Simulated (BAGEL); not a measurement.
# B3LYP/def2-SVP (density fitting with qzvpp-jkfit) run of C3H4ClF (SMILES C/C=C(\F)Cl)

Aim: the energy change on altering one bond length of C3H4ClF at B3LYP/def2-SVP (density fitting with qzvpp-jkfit), from 2 runs. 

Program for the calculation: BAGEL 1.2.2.

### 1 The structure to begin with

C3H4ClF: 9 atoms, total charge 0, spin state singlet. SMILES: `C/C=C(\F)Cl`. The coordinates come from a GFN2-xTB relaxation.

Bond lengths: C1–C2 1.497 Å, C2–C3 1.322 Å, C3–F4 1.342 Å, C3–Cl5 1.719 Å, C1–H6 1.085 Å, C1–H7 1.089 Å, C1–H8 1.089 Å, C2–H9 1.077 Å. Some angles: C1–C2–C3 123.0°, C2–C3–F4 122.1°, C2–C3–Cl5 125.6°, F4–C3–Cl5 112.3°, C1–C2–H9 118.9°, C3–C2–H9 118.1°, C2–C1–H6 110.4°, C2–C1–H7 110.6°, C2–C1–H8 110.5°, H6–C1–H7 109.0°.

### 2 A single-point energy at B3LYP/def2-SVP (density fitting with qzvpp-jkfit)

Contents of input.json:

```json
{ "bagel": [

{
  "title": "molecule",
  "basis": "svp",
  "df_basis": "qzvpp-jkfit",
  "angstrom": true,
  "geometry": [
    { "atom": "C", "xyz": [   -0.378600,   -1.137660,    0.096920 ] },
    { "atom": "C", "xyz": [   -0.214320,    0.320190,    0.393790 ] },
    { "atom": "C", "xyz": [    0.551400,    1.119930,   -0.328600 ] },
    { "atom": "F", "xyz": [    1.244240,    0.676980,   -1.389110 ] },
    { "atom": "Cl", "xyz": [    0.788830,    2.799320,   -0.050830 ] },
    { "atom": "H", "xyz": [   -1.026970,   -1.602160,    0.832240 ] },
    { "atom": "H", "xyz": [    0.586730,   -1.641030,    0.107100 ] },
    { "atom": "H", "xyz": [   -0.809360,   -1.279000,   -0.893070 ] },
    { "atom": "H", "xyz": [   -0.741940,    0.743440,    1.231570 ] }
  ]
},
{ "title": "ks", "xc_func": "b3lyp", "charge": 0 },
{ "title": "print", "file": "orbitals.molden", "orbitals": true }

]}
```

On the command line:

```console
$ BAGEL_NUM_THREADS=1 BAGEL input.json > input.out
```

What it wrote:

```text
* using 1 threads per process

  ===============================================================
  ===============================================================

  *** Geometry ***

  { "atom" : "C", "xyz" : [     -0.715450,     -2.149866,      0.183152 ] },
  { "atom" : "C", "xyz" : [     -0.405006,      0.605071,      0.744155 ] },
  { "atom" : "C", "xyz" : [      1.041995,      2.116361,     -0.620964 ] },
  { "atom" : "F", "xyz" : [      2.351273,      1.279307,     -2.625037 ] },
  { "atom" : "Cl", "xyz" : [      1.490673,      5.289948,     -0.096055 ] },
  { "atom" : "H", "xyz" : [     -1.940692,     -3.027644,      1.572706 ] },
  { "atom" : "H", "xyz" : [      1.108759,     -3.101097,      0.202390 ] },
  { "atom" : "H", "xyz" : [     -1.529469,     -2.416960,     -1.687658 ] },
  { "atom" : "H", "xyz" : [     -1.402063,      1.404898,      2.327330 ] },

  Number of auxiliary basis functions:      502

  Since a DF basis is specified, we compute 2- and 3-index integrals:
    o Being stored without compression. Storage requirement is 0.035 GB

  Number of basis functions:       94
  Number of electrons      :       48

    * METHOD: MOLECULE                             0.23

  *** Kohn-Sham DFT ***

    * Removing 17227 points whose weight is below 1.00e-10
    * Grid points: 116927

  === Nuclear Repulsion ===
   213.4555838081

       - DIIS with orbital gradients will be used.

  === KS iteration (b3lyp / svp) ===
      0       -622.68624882          0.11198808           0.39
      1       -552.29777135          0.20651614           0.54
      2       -575.31372487          0.14227970           0.55
      3       -620.69544338          0.18547009           0.89
      4       -658.87741825          0.10850021           0.45
      5       -669.24654954          0.09825967           0.44
      6       -671.74240732          0.06962219           0.49
      7       -675.52693601          0.03672874           0.50
      8       -675.52557314          0.03911405           0.48
      9       -676.40096183          0.00799804           0.47
     10       -676.43832933          0.00329672           0.42
     11       -676.44337973          0.00139204           0.40
     12       -676.44466212          0.00027279           0.42
     13       -676.44471786          0.00006264           0.51
     14       -676.44471899          0.00005732           0.45
     15       -676.44472066          0.00000651           0.45
     16       -676.44472068          0.00000287           0.46
     17       -676.44472069          0.00000196           0.42
     18       -676.44472069          0.00000018           0.40
     19       -676.44472069          0.00000012           0.41
     20       -676.44472069          0.00000006           0.49
     21       -676.44472069          0.00000001           0.50
     22       -676.44472069          0.00000000           0.48
    * SCF iteration converged.

    * Permanent dipole moment:
           (    0.342324,     0.343933,    -0.324781) a.u.

    * METHOD: KS                                  11.64

    * METHOD: PRINT                                0.02

  ===============================================================
```

It took 12 s on 1 thread of Arm Neoverse V2, shared host; peak memory 0.51 GiB.

### 3 The distorted shape, same level

Contents of dft.json:

```json
{ "bagel": [

{
  "title": "molecule",
  "basis": "svp",
  "df_basis": "qzvpp-jkfit",
  "angstrom": true,
  "geometry": [
    { "atom": "C", "xyz": [    0.138317,   -0.968050,    1.284920 ] },
    { "atom": "C", "xyz": [    0.302597,    0.489800,    1.581790 ] },
    { "atom": "C", "xyz": [    1.068317,    1.289540,    0.859400 ] },
    { "atom": "F", "xyz": [    1.761157,    0.846590,   -0.201110 ] },
    { "atom": "Cl", "xyz": [    1.305747,    2.968930,    1.137170 ] },
    { "atom": "H", "xyz": [   -0.510053,   -1.432550,    2.020240 ] },
    { "atom": "H", "xyz": [    1.103647,   -1.471420,    1.295100 ] },
    { "atom": "H", "xyz": [   -0.809360,   -1.279000,   -0.893070 ] },
    { "atom": "H", "xyz": [   -0.225023,    0.913050,    2.419570 ] }
  ]
},
{ "title": "ks", "xc_func": "b3lyp", "charge": 0 },
{ "title": "print", "file": "orbitals.molden", "orbitals": true }

]}
```

On the command line:

```console
$ BAGEL_NUM_THREADS=1 BAGEL dft.json > dft.out
```

What it wrote:

```text
* using 1 threads per process

  ===============================================================
  ===============================================================

  *** Geometry ***

  { "atom" : "C", "xyz" : [      0.261381,     -1.829349,      2.428147 ] },
  { "atom" : "C", "xyz" : [      0.571825,      0.925588,      2.989150 ] },
  { "atom" : "C", "xyz" : [      2.018827,      2.436877,      1.624031 ] },
  { "atom" : "F", "xyz" : [      3.328104,      1.599823,     -0.380043 ] },
  { "atom" : "Cl", "xyz" : [      2.467504,      5.610465,      2.148940 ] },
  { "atom" : "H", "xyz" : [     -0.963860,     -2.707127,      3.817700 ] },
  { "atom" : "H", "xyz" : [      2.085591,     -2.780581,      2.447384 ] },
  { "atom" : "H", "xyz" : [     -1.529469,     -2.416960,     -1.687658 ] },
  { "atom" : "H", "xyz" : [     -0.425232,      1.725414,      4.572325 ] },

  Number of auxiliary basis functions:      502

  Since a DF basis is specified, we compute 2- and 3-index integrals:
    o Being stored without compression. Storage requirement is 0.035 GB

  Number of basis functions:       94
  Number of electrons      :       48

    * METHOD: MOLECULE                             0.23

  *** Kohn-Sham DFT ***

    * Removing 16083 points whose weight is below 1.00e-10
    * Grid points: 118071

  === Nuclear Repulsion ===
   210.2888518405

       - DIIS with orbital gradients will be used.

  === KS iteration (b3lyp / svp) ===
      0       -623.65285333          0.10839964           0.41
      1       -559.56043006          0.19343928           0.41
      2       -577.25198553          0.14171124           0.40
      3       -644.83813346          0.12747912           0.40
      4       -667.19704882          0.09693131           0.58
      5       -673.88601463          0.05262784           0.41
      6       -675.97149402          0.01936052           0.41
      7       -675.34162354          0.03273919           0.41
      8       -676.17337666          0.01113213           0.42
      9       -676.26478516          0.00385787           0.41
     10       -676.28053449          0.00124972           0.43
     11       -676.28170571          0.00040712           0.41
     12       -676.28181458          0.00011658           0.41
     13       -676.28182367          0.00003723           0.41
     14       -676.28182491          0.00001664           0.43
     15       -676.28182510          0.00000425           0.42
     16       -676.28182512          0.00000117           0.40
     17       -676.28182512          0.00000046           0.41
     18       -676.28182512          0.00000058           0.41
     19       -676.28182512          0.00000029           0.41
     20       -676.28182512          0.00000016           0.42
     21       -676.28182512          0.00000002           0.41
     22       -676.28182512          0.00000001           0.41
    * SCF iteration converged.

    * Permanent dipole moment:
           (   -0.104438,    -0.221095,    -0.903965) a.u.

    * METHOD: KS                                  10.28

    * METHOD: PRINT                                0.02

  ===============================================================
```

It took 11 s on 1 thread of Arm Neoverse V2, shared host; peak memory 0.52 GiB.

### 4 Results

Level: B3LYP/def2-SVP (density fitting with qzvpp-jkfit).

```
                                                         quantity          value
                                        first shape: total energy  -676.44472 Eh
                                       first shape: dipole moment         1.48 D
                                         first shape: HOMO energy       -6.80 eV
                                         first shape: LUMO energy        0.14 eV
                                       first shape: HOMO–LUMO gap        6.94 eV
                                    distorted shape: total energy  -676.28183 Eh
                                   distorted shape: dipole moment         2.38 D
                                     distorted shape: HOMO energy       -6.43 eV
                                     distorted shape: LUMO energy       -3.27 eV
                                   distorted shape: HOMO–LUMO gap        3.16 eV
energy change with the C1–H8 bond stretched from 1.089 to 2.396 Å       4.433 eV
```

**Reading.** One bond (distorted shape) is far stretched, which a spin-restricted single reference describes badly; a broken-symmetry solution may lie lower. With the C1–H8 bond stretched from 1.089 to 2.396 Å the energy rises by 4.43 eV (428 kJ/mol). The first shape isn't relaxed at this level, so the change isn't measured from a minimum. A restricted reference can't describe the breaking bond well at this length.
